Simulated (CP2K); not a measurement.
# GFN1-xTB run of H2CO (SMILES C=O)

Aim: the energy change on altering one bond length of H2CO at GFN1-xTB, from 2 runs. 

The results are computed with CP2K 2026.2.

3 further runs of the same task are left out: 3 that didn't finish.

## Step 1: The structure to begin with

H2CO: 4 atoms, total charge 0, spin state singlet. As SMILES, `C=O`. The shape is that of a PBE0-D4/def2-TZVP optimisation.

Bond lengths: C1–O2 1.195 Å, C1–H3 1.109 Å, C1–H4 1.109 Å. Angles: O2–C1–H3 122.0°, O2–C1–H4 122.0°, H3–C1–H4 116.0°.

## Step 2: A single-point energy at GFN1-xTB

molecule.xyz reads:

```xyz
4

C     -0.002800    -0.002200    -0.003300
O      0.692000     0.544400     0.801300
H     -0.544800     0.559700    -0.790500
H     -0.144300    -1.101900    -0.007500
```

molecule.inp reads:

```
&GLOBAL
  PROJECT molecule
  RUN_TYPE ENERGY
  PRINT_LEVEL MEDIUM
&END GLOBAL
&FORCE_EVAL
  METHOD Quickstep
  &DFT
    &QS
      METHOD XTB
      EPS_DEFAULT 1.0E-10
      &XTB
        GFN_TYPE TBLITE
        &TBLITE
          METHOD GFN1
        &END TBLITE
        CHECK_ATOMIC_CHARGES F
      &END XTB
    &END QS
    &POISSON
      PERIODIC NONE
      POISSON_SOLVER ANALYTIC
    &END POISSON
    &SCF
      SCF_GUESS ATOMIC
      EPS_SCF 1.0E-07
      MAX_SCF 150
      ADDED_MOS 4
      &DIAGONALIZATION
        ALGORITHM STANDARD
      &END DIAGONALIZATION
      &MIXING
        METHOD DIRECT_P_MIXING
        ALPHA 0.4
      &END MIXING
      &SMEAR ON
        METHOD FERMI_DIRAC
        ELECTRONIC_TEMPERATURE [K] 300
      &END SMEAR
    &END SCF
    &PRINT
      &MOMENTS
        PERIODIC F
        REFERENCE COM
        MAX_MOMENT 1
      &END MOMENTS
      &MO ON
        ENERGIES T
        OCCUPATION_NUMBERS T
        NDIGITS 6
        &EACH
          QS_SCF 0
        &END EACH
        ADD_LAST NUMERIC
      &END MO
      &HIRSHFELD OFF
      &END HIRSHFELD
    &END PRINT
  &END DFT
  &SUBSYS
    &CELL
      ABC 17.2 17.7 17.6
      PERIODIC NONE
    &END CELL
    &TOPOLOGY
      COORD_FILE_NAME molecule.xyz
      COORD_FILE_FORMAT XYZ
      &CENTER_COORDINATES
      &END CENTER_COORDINATES
    &END TOPOLOGY
  &END SUBSYS
&END FORCE_EVAL
```

Command:

```
$ OMP_NUM_THREADS=1 cp2k.psmp -i molecule.inp -o molecule.out
```

The program printed:

```text
CP2K| version string:                                       CP2K version 2026.2
[...]
 GLOBAL| Method name                                                        CP2K
[...]
 GLOBAL| Run type                                                         ENERGY
[...]
                             - Atoms:                                          4
[...]
                             - Spherical basis functions:                     12
[...]
 Number of electrons:                                                         12
[...]
  *** SCF run converged in    12 steps ***
[...]
  Fermi energy:                                                -0.34714304453046
[...]
 TB_DIPOLE| Moment [Debye]         -1.53044260      -1.20393685      -1.77229996
 TB_DIPOLE| Derivative [a.u.]       0.00000000       0.00000000       0.00000000
[...]
 ENERGY| Total FORCE_EVAL ( QS ) energy [hartree]             -7.846376664691806
[...]
```

It took 0.29 s on 1 thread of Arm Neoverse V1, shared host.

## Step 3: The distorted shape

molecule.xyz reads:

```xyz
4

C      0.159805    -0.170776     0.232868
O      0.854605     0.375824     1.037468
H     -0.544800     0.559700    -0.790500
H      0.018305    -1.270476     0.228668
```

mol.inp reads:

```
&GLOBAL
  PROJECT_NAME mol
  RUN_TYPE ENERGY
  PRINT_LEVEL MEDIUM
&END GLOBAL
&FORCE_EVAL
  METHOD Quickstep
  &DFT
    &QS
      METHOD XTB
      EPS_DEFAULT 1.0E-10
      &XTB
        GFN_TYPE TBLITE
        &TBLITE
          METHOD GFN1
        &END TBLITE
        CHECK_ATOMIC_CHARGES F
      &END XTB
    &END QS
    &POISSON
      PERIODIC NONE
      POISSON_SOLVER ANALYTIC
    &END POISSON
    ! self-consistent field
    &SCF
      SCF_GUESS ATOMIC
      EPS_SCF 1.0E-07
      MAX_SCF 150
      ADDED_MOS 4
      &DIAGONALIZATION
        ALGORITHM STANDARD
      &END DIAGONALIZATION
      &MIXING
        METHOD DIRECT_P_MIXING
        ALPHA 0.4
      &END MIXING
      &SMEAR ON
        METHOD FERMI_DIRAC
        ELECTRONIC_TEMPERATURE [K] 300
      &END SMEAR
    &END SCF
    &PRINT
      &MOMENTS
        PERIODIC F
        REFERENCE COM
        MAX_MOMENT 1
      &END MOMENTS
      &MO ON
        ENERGIES T
        OCCUPATION_NUMBERS T
        NDIGITS 6
        &EACH
          QS_SCF 0
        &END EACH
        ADD_LAST NUMERIC
      &END MO
      &HIRSHFELD OFF
      &END HIRSHFELD
    &END PRINT
  &END DFT
  ! structure
  &SUBSYS
    &CELL
      ABC 17.4 17.8 17.8
      PERIODIC NONE
    &END CELL
    &TOPOLOGY
      COORD_FILE_NAME molecule.xyz
      COORD_FILE_FORMAT XYZ
      &CENTER_COORDINATES
      &END CENTER_COORDINATES
    &END TOPOLOGY
  &END SUBSYS
&END FORCE_EVAL
```

Command:

```
$ OMP_NUM_THREADS=1 cp2k.psmp mol.inp > mol.out
```

The program printed:

```text
CP2K| version string:                                       CP2K version 2026.2
[...]
 GLOBAL| Method name                                                        CP2K
[...]
 GLOBAL| Run type                                                         ENERGY
[...]
                             - Atoms:                                          4
[...]
                             - Spherical basis functions:                     12
[...]
 Number of electrons:                                                         12
[...]
  *** SCF run converged in    14 steps ***
[...]
  Fermi energy:                                                -0.35090918543376
[...]
 TB_DIPOLE| Moment [Debye]         -1.35304709      -1.32989935      -1.52399942
 TB_DIPOLE| Derivative [a.u.]       0.00000000       0.00000000       0.00000000
[...]
 ENERGY| Total FORCE_EVAL ( QS ) energy [hartree]             -7.812267686540378
[...]
```

Run time: 0.31 s. Hardware: 1 thread of Arm Neoverse V1, shared host.

## Step 4: What came out

At GFN1-xTB:

| quantity | value |
| --- | --- |
| first shape: total energy | -7.84638 Eh |
| first shape: dipole moment (from atomic charges alone) | 2.63 D |
| first shape: HOMO energy | -12.73 eV |
| first shape: LUMO energy | -8.53 eV |
| first shape: HOMO–LUMO gap | 4.20 eV |
| distorted shape: total energy | -7.81227 Eh |
| distorted shape: dipole moment (from atomic charges alone) | 2.43 D |
| distorted shape: HOMO energy | -12.70 eV |
| distorted shape: LUMO energy | -8.63 eV |
| distorted shape: HOMO–LUMO gap | 4.06 eV |
| energy change with the C1–H3 bond stretched from 1.109 to 1.441 Å | 0.928 eV |

In words: With the C1–H3 bond stretched from 1.109 to 1.441 Å the energy rises by 0.93 eV (89.6 kJ/mol). The first shape isn't relaxed at this level, so the change isn't measured from a minimum. The dipole (first shape) comes from point charges on the atoms alone, without atomic dipoles, so it is partial. The dipole (distorted shape) comes from point charges on the atoms alone, without atomic dipoles, so it is partial.
